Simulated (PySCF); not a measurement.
One formula, C4H8S, several structures.

PySCF, CAM-B3LYP/def2-SVPD, density fitting, gas phase; each molecule at its own PBE0-D3(BJ)/def2-SVP geometry, one conformer. Singlet excitations by full TDDFT with frozen cores, triplets by Tamm–Dancoff TDDFT and ionisation energies by ΔSCF, from the lowest of the holes tried. 

Torsions of the conformers computed, which needn't be the lowest (atom-mapped SMILES):
- `[CH3:1]/[CH:2]=[CH:3]/[S:4][CH3:5]`: C2–C3–S4–C5 180°
- `[CH3:1][S:2][CH:3]1[CH2:4][CH2:5]1`: C1–S2–C3–C4 145°
- `[CH3:1][CH2:2][C:3]([CH3:4])=[S:5]`: C1–C2–C3–C4 67°

Reference: `C/C=C/SC`, with HOMO energy -7.10 eV, LUMO energy 1.26 eV, lowest singlet excitation 5.12 eV, lowest triplet excitation 3.65 eV, mean polarisability 75.3 au, dipole moment 1.49 D and vertical ionisation energy 7.90 eV.

Changes against it:

```tsv
molecule	Δ electronic energy (kcal/mol)	Δ HOMO energy (eV)	Δ LUMO energy (eV)	Δ lowest singlet excitation (eV)	Δ lowest triplet excitation (eV)	Δ mean polarisability (au)	Δ dipole moment (D)	Δ vertical ionisation energy (eV)
CCC(C)=S	-8.1	-0.54	-2.10	-2.57	-1.56	-3.2	+1.55	+0.59
CC1(C)CS1	-8.4	-0.70	-0.28	-0.33	+0.73	-7.0	+0.68	+0.80
```

Rows whose labels were lost:

```
row  Δ electronic energy (kcal/mol)  Δ HOMO energy (eV)  Δ LUMO energy (eV)  Δ lowest singlet excitation (eV)  Δ lowest triplet excitation (eV)  Δ mean polarisability (au)  Δ dipole moment (D)  Δ vertical ionisation energy (eV)
  P                           -19.7               -0.41               +0.01                             +0.07                             +1.10                        -8.9                +0.66                              +0.53
  Q                            +5.2               -0.57               +0.01                             +0.41                             +1.46                        -7.0                +0.16                              +0.66
```

**Question.** Which row belongs to which of `C1CCSC1` and `CSC1CC1`?

**Answer.** P = `C1CCSC1` and Q = `CSC1CC1`. P and Q are told apart most clearly by the electronic energy (-19.7 against +5.2 kcal/mol).

**Question.** Which row has the smallest HOMO–LUMO gap and which the largest, and does the HOMO or the LUMO shift more there?

**Answer.** Smallest, counted from the reference: `CCC(C)=S`, -1.56 eV (HOMO -0.54, LUMO -2.10), the larger shift being that of the LUMO. Largest: Q, +0.58 eV (HOMO -0.57, LUMO +0.01), the larger shift being that of the HOMO.

Cost: 5 timed runs behind this (TDDFT CAM-B3LYP/def2-SVPD; inputs of 13 atoms) needed 34 to 64 s of wall time each (median 44 s), on one thread of Arm Neoverse N1 or Arm Neoverse V1 (where recorded). Some hosts were shared, so the times are rough.
